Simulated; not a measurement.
Input for the program: R-wB97X-V/def2-TZVPPD on C2H6 (SMILES CC). Files ending in .json are basis or fitting sets from the Basis Set Exchange.

Input:
```yaml
crystal:
  periodic: [false, false, false]
  atoms:
    - {symbol: C, position_ang: [0.34811849, 0.65255254, 3.96789369]}
    - {symbol: C, position_ang: [-0.34588348, -0.70330288, 3.88657443]}
    - {symbol: H, position_ang: [1.32028320, 0.57196049, 4.45873844]}
    - {symbol: H, position_ang: [-0.24828466, 1.37066391, 4.53459969]}
    - {symbol: H, position_ang: [0.51159236, 1.06661089, 2.97174995]}
    - {symbol: H, position_ang: [0.24897230, -1.41781686, 3.31456699]}
    - {symbol: H, position_ang: [-1.31758110, -0.62119549, 3.39585058]}
    - {symbol: H, position_ang: [-0.51064072, -1.12779815, 4.87915621]}
basis:
  gaussian:
    orbitals: def2-TZVPPD.json
hamiltonian:
  xc: {name: wB97X-V}
scf: {lower_state_search: off}
```

**Question.** Give the final energy of this run.

**Answer.** -79.8312 hartree.
